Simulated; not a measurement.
# CH₇Si₂ radical: reading failed and doubtful runs

3 inputs were typed for CH₇Si₂ radical. Each is run as it stands; the log then has to tell whether the result can be used.

Method: the settings change from run to run; program: unnamed code, Gaussian basis.

**1. The molecule**

An earlier PBE0-D4 in a triple-zeta def2 set relaxation fixed the geometry.

SMILES `[SiH2]C[SiH3]`, 10 atoms, charge 0, spin multiplicity 2.

Atoms are counted from 1 here; the program's logs count them from 0.

Bond lengths: Si1–C2 1.875 Å, Si1–H4 1.489 Å, Si1–H5 1.491 Å, C2–Si3 1.874 Å, C2–H6 1.097 Å, C2–H7 1.095 Å, Si3–H8 1.487 Å, Si3–H9 1.487 Å, Si3–H10 1.488 Å. Angles: C2–Si1–H4 111.2°, C2–Si1–H5 112.4°, H4–Si1–H5 109.9°, Si1–C2–Si3 113.9°, Si1–C2–H6 108.8°, Si1–C2–H7 108.9°, Si3–C2–H6 109.0°, Si3–C2–H7 108.9°, H6–C2–H7 107.2°, C2–Si3–H8 110.1°, C2–Si3–H9 110.1°, C2–Si3–H10 110.9°, H8–Si3–H9 108.5°, H8–Si3–H10 108.5°, H9–Si3–H10 108.6°.

**2. Attempt 1**

in.yaml reads:

```yaml
crystal:
  periodic: [false, false, false]
  atoms:
    - {symbol: Si, position_ang: [-1.343524, 0.796226, -0.574029]}
    - {symbol: C, position_ang: [0.370152, 0.342493, -0.453200]}
    - {symbol: Si, position_ang: [0.840416, -0.699904, 1.058392]}
    - {symbol: H, position_ang: [-2.310493, -0.355345, -0.782776]}
    - {symbol: H, position_ang: [-1.720864, 1.831155, -1.697727]}
    - {symbol: H, position_ang: [0.644271, -0.182478, -1.367513]}
    - {symbol: H, position_ang: [1.062082, 1.405946, -0.352476]}
    - {symbol: H, position_ang: [-0.179342, -2.070502, 0.815982]}
    - {symbol: H, position_ang: [0.607333, -0.024522, 2.226930]}
    - {symbol: H, position_ang: [2.183003, -1.190705, 1.079452]}
basis:
  gaussian: {orbitals: aug-pcseg-2}
magnetization: {spin_polarized: true, initial_magnetization: 1}
hamiltonian: {xc: {name: M06-2X}}
```

On the command line:

```
> dft run in.yaml --threads 4 --pin off --events-out ev --progress --plain --max-ram 10444MiB
```

Standard output:

```text
Error: YAML parse error: error: line 17 column 19: hamiltonian.xc: no functional is named "M06-2X"; the names, which are not case-sensitive, are SVWN5, SPW92, PBE, PBE0, PBEsol, revPBE, revPBE0, RPBE, rPW86-PBE, HSE06, wPBEh, LC-wPBE, HISS, HF, BLYP, B3LYP, B3LYP5, BHLYP, CAM-B3LYP, r2SCAN, r2SCANh, r2SCAN0, r2SCAN50, B97, wB97, wB97X, wB97X-V, B97M-V, wB97M-V, B2PLYP, B2GP-PLYP, PBE0-DH, PBE-QIDH
  --> <input>:17:19
   |
15 |   gaussian: {orbitals: aug-pcseg-2}
16 | magnetization: {spin_polarized: true, initial_magnetization: 1}
17 | hamiltonian: {xc: {name: M06-2X}}
   |                   ^ hamiltonian.xc: no functional is named "M06-2X"; the names, which are not case-sensitive, are SVWN5, SPW92, PBE, PBE0, PBEsol, revPBE, revPBE0, RPBE, rPW86-PBE, HSE06, wPBEh, LC-wPBE, HISS, HF, BLYP, B3LYP, B3LYP5, BHLYP, CAM-B3LYP, r2SCAN, r2SCANh, r2SCAN0, r2SCAN50, B97, wB97, wB97X, wB97X-V, B97M-V, wB97M-V, B2PLYP, B2GP-PLYP, PBE0-DH, PBE-QIDH
```

Wall time 0.05 s (4 threads of INTEL XEON PLATINUM 8581C at 2.30GHz, shared host).

What is wrong: Refused before any calculation. The method's name isn't one that the program takes here. Its coordinates are also moved off the relaxed structure. To mend it, name a functional that the program knows.

**3. Attempt 2**

in.yaml reads:

```yaml
crystal:
  periodic: [true, true, true]
  atoms:
    - {symbol: Si, position_ang: [-1.437985, 0.822805, -0.577196]}
    - {symbol: C, position_ang: [0.378322, 0.374446, -0.452031]}
    - {symbol: Si, position_ang: [0.787780, -0.730857, 1.004259]}
    - {symbol: H, position_ang: [-2.277812, -0.389181, -0.787625]}
    - {symbol: H, position_ang: [-1.704817, 1.817119, -1.655129]}
    - {symbol: H, position_ang: [0.682533, -0.128774, -1.378029]}
    - {symbol: H, position_ang: [0.966641, 1.294316, -0.375327]}
    - {symbol: H, position_ang: [-0.039378, -1.966172, 0.957259]}
    - {symbol: H, position_ang: [0.504922, -0.021114, 2.279715]}
    - {symbol: H, position_ang: [2.222793, -1.123585, 0.987005]}
basis:
  gaussian: {orbitals: "6-31G*"}
magnetization: {spin_polarized: true, initial_magnetization: 1}
hamiltonian: {xc: {name: HF}}
correlation: {method: ccsd}
```

Launched as before.

Standard output:

```text
Error: YAML parse error: error: line 2 column 3: crystal: missing field `lattice` (a structure is typed as `lattice` and `atoms`, a molecule's as `atoms` in Å alone, or read from a run's directory, `checkpoint`)
 --> <input>:2:3
  |
1 | crystal:
2 |   periodic: [true, true, true]
  |   ^ crystal: missing field `lattice` (a structure is typed as `lattice` and `atoms`, a molecule's as `atoms` in Å alone, or read from a run's directory, `checkpoint`)
3 |   atoms:
4 |     - {symbol: Si, position_ang: [-1.437985, 0.822805, -0.577196]}
  |
```

It took 0.05 s on 4 threads of INTEL XEON PLATINUM 8581C at 2.30GHz, shared host.

Diagnosis: The program refused the input. The molecule is marked periodic without a cell. To mend it, set periodic to false, or give a lattice.

**4. Attempt 3**

in.yaml reads:

```yaml
crystal:
  periodic: [false, false, false]
  atoms:
    - {symbol: Si, position_ang: [-1.437985, 0.822805, -0.577196]}
    - {symbol: C, position_ang: [0.378322, 0.374446, -0.452031]}
    - {symbol: Si, position_ang: [0.787780, -0.730857, 1.004259]}
    - {symbol: H, position_ang: [-2.277812, -0.389181, -0.787625]}
    - {symbol: H, position_ang: [-1.704817, 1.817119, -1.655129]}
    - {symbol: H, position_ang: [0.682533, -0.128774, -1.378029]}
    - {symbol: H, position_ang: [0.966641, 1.294316, -0.375327]}
    - {symbol: H, position_ang: [-0.039378, -1.966172, 0.957259]}
    - {symbol: H, position_ang: [0.504922, -0.021114, 2.279715]}
    - {symbol: H, position_ang: [2.222793, -1.123585, 0.987005]}
basis:
  gaussian: {orbitals: LANL2DZ}
total_charge: -1
hamiltonian: {xc: {name: SVWN5}}
```

The command is unchanged.

Standard output:

```text
Error: <dir> can't be read: No such file or directory (os error 2)
```

Run time: 0.05 s. Hardware: 4 threads of INTEL XEON PLATINUM 8581C at 2.30GHz, shared host.

What is wrong: The run ended at the input check. Its message: «<dir> can't be read: No such file or directory (os error 2)» The basis set isn't in the library under that name. Remedy: choose a basis that the program's library holds for every element. The input also asks for charge -1 and multiplicity 1, not those of the species named; set them back first.

**5. Summary**

| attempt | level | ended | cause | time |
| --- | --- | --- | --- | --- |
| 1 | M06-2X/aug-pcseg-2 | refused | the method's name isn't one that the program takes here | 0.05 s |
| 2 | CCSD/6-31G* | refused | the molecule is marked periodic without a cell | 0.05 s |
| 3 | SVWN5/LANL2DZ | refused | the basis set isn't in the library under that name | 0.05 s |

3 refused. A refusal costs next to no computing time.

Hardware used for the timed runs behind this: 4 threads of Intel Xeon Platinum 8581C. The machines were shared with other jobs. The program was a development build.
